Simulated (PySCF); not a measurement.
A run for PySCF: R-B3LYP/LANL2DZ on SiH4 (SMILES [SiH4]).

```python
from pyscf import gto, scf, dft, mp
from pyscf.data.elements import chemcore

mol = gto.M(
    atom='''
    Si   -0.11372650    0.34635933    0.25170493
    H     1.22810016    0.62145495    0.80930205
    H    -0.01520119    0.24655025   -1.22423471
    H    -1.03985490    1.44551966    0.60097186
    H    -0.62711920   -0.93334844    0.78729461
    ''',
    basis='lanl2dz',
    ecp={'Si': 'lanl2dz'},
    charge=0, spin=0, verbose=3, max_memory=1800)
mf = dft.RKS(mol, xc='b3lyp')
mf.conv_tol = 1e-8
mf.max_cycle = 100
mf.kernel()
if not mf.converged:
    mf = mf.newton().run(mf.mo_coeff, mf.mo_occ)
```

What total energy does the run end on?

-6.2650 hartree.
